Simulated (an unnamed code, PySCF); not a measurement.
Pair of molecules: NH3 (SMILES N) (first 4 atoms) with NH3 (SMILES N); geometry from B3LYP-D3(BJ)/def2-TZVP.
(charge 0, multiplicity 1):
```xyz
8

N     -0.203    -0.036     0.251
H      0.020     0.132     1.231
H      0.613    -0.455    -0.181
H     -0.340     0.866    -0.191
N     -0.080     0.075     3.466
H     -0.903    -0.515     3.409
H      0.619    -0.427     4.001
H     -0.334     0.902     3.994
```

Interaction energies are E(AB) − E(A) − E(B) at the monomers' geometry in the complex; basis-set methods are counterpoise corrected. Rows marked so take none.

Correlated levels freeze the cores. CBS(a, b) extrapolates the correlation energy as X⁻³ and adds the Hartree–Fock energy of set b. Rows in 3-21G, 6-31G* carry no dispersion term and start afresh at each structure (6-31G* with six Cartesian d functions).

Programs: the unnamed code with Gaussian orbitals; PySCF for 3-21G rows, 6-31G* rows, the dispersion terms.

```
level                                                     interaction energy (meV)
--------------------------------------------------------  ------------------------
HF/3-21G (no counterpoise)                                                  -253.5
r2SCAN-D4/def2-TZVPPD                                                       -136.4
B97M-V/def2-TZVPPD                                                          -135.2
B3LYP/6-31G* (no counterpoise)                                              -190.0
B3LYP/def2-TZVPPD                                                           -104.3
B3LYP-D4/def2-TZVPPD                                                        -139.4
CAM-B3LYP-D3(BJ)/def2-TZVPPD                                                   ___
CCSD/aug-cc-pVTZ                                                               ___
MP2/CBS(aug-cc-pVTZ, aug-cc-pVQZ) + ΔCCSD(T)/aug-cc-pVTZ                    -137.3
```

Problem. Complete the blanks.

Solution. 
- CAM-B3LYP-D3(BJ)/def2-TZVPPD, interaction energy (meV): -145.0
- CCSD/aug-cc-pVTZ, interaction energy (meV): -118.2
